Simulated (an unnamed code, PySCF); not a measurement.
System: calcium atom, Ca (charge 0, singlet).

Total electronic energies in hartree. Cores are frozen in the correlated levels unless marked. No spin-orbit coupling. The frozen core is the preceding noble-gas configuration, with the filled d and f shells of earlier blocks. The outer core of K, Ca and their heavier congeners is not correlated, a term that matters for these elements. No relativistic terms. Basis-set limits of correlation are two-point, X^-3; Hartree-Fock from the larger set. [CCSD(T)-MP2]/basis is that difference in the basis named.

The Hartree-Fock reference is unstable (checked in the largest basis), which strains HF and MP2. 

```json
[
 {"level": "HF/6-31G*", "program": "unnamed code", "energy (Eh)": "-676.70896"},
 {"level": "HF/def2-TZVPD", "program": "PySCF", "energy (Eh)": "-676.74580"},
 {"level": "HF/def2-TZVPP", "program": "unnamed code", "energy (Eh)": "-676.74580"},
 {"level": "HF/def2-TZVPPD", "program": "unnamed code", "energy (Eh)": "-676.74580"},
 {"level": "BP86/def2-TZVPD", "program": "PySCF", "energy (Eh)": "-677.62094"},
 {"level": "PBE0/def2-QZVPP", "program": "unnamed code", "energy (Eh)": "-677.38922"},
 {"level": "MP2/def2-SVP", "program": "unnamed code", "energy (Eh)": "-676.67797"},
 {"level": "RI-MP2/def2-QZVPPD", "program": "unnamed code", "energy (Eh)": "-676.77814"},
 {"level": "RI-MP2/CBS(def2-TZVPP,def2-QZVPP)", "program": "unnamed code", "energy (Eh)": "-676.7794"},
 {"level": "CCSD/def2-SVP", "program": "unnamed code", "energy (Eh)": "-676.68762"},
 {"level": "CCSD/def2-SVPD", "program": "unnamed code", "energy (Eh)": "-676.68857"},
 {"level": "CCSD(T)/6-31G*", "program": "unnamed code", "energy (Eh)": "-676.73575"},
 {"level": "CCSD(T)/def2-SVPD", "program": "unnamed code", "energy (Eh)": "-676.68857"},
 {"level": "RI-MP2/CBS(def2-TZVPPD,def2-QZVPPD)+[CCSD(T)-MP2]/def2-SVPD", "program": "unnamed code", "energy (Eh)": "-676.7895"},
 {"level": "CCSD(T)/CBS(def2-TZVPPD,def2-QZVPPD)", "program": "unnamed code", "energy (Eh)": "-676.7870"}
]
```

Totals of different functionals don't rank their quality; only differences between species are comparable.

The unnamed code is a quantum-chemistry and plane-wave program.
